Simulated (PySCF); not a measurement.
Job for PySCF: R-B3LYP/6-31G* on H2S (SMILES S), a point of a bond scan (R = 1.343 Å).

```python
from pyscf import gto, scf, dft, mp
from pyscf.data.elements import chemcore

mol = gto.M(
    atom='''
    S    -0.00036763    0.10310938    0.00000000
    H    -0.96730834   -0.82833442    0.00000000
    H     0.97319039   -0.82141573    0.00000000
    ''',
    basis='6-31g*',
    cart=True,
    charge=0, spin=0, verbose=3, max_memory=1800)
mf = dft.RKS(mol, xc='b3lyp')
mf.conv_tol = 1e-8
mf.max_cycle = 100
mf.kernel()
if not mf.converged:
    mf = mf.newton().run(mf.mo_coeff, mf.mo_occ)
```

The log:

```
converged SCF energy = -399.38538270014
```

The calculation finished and met its thresholds.

Cost: about 0.4 core-seconds (a rough figure).
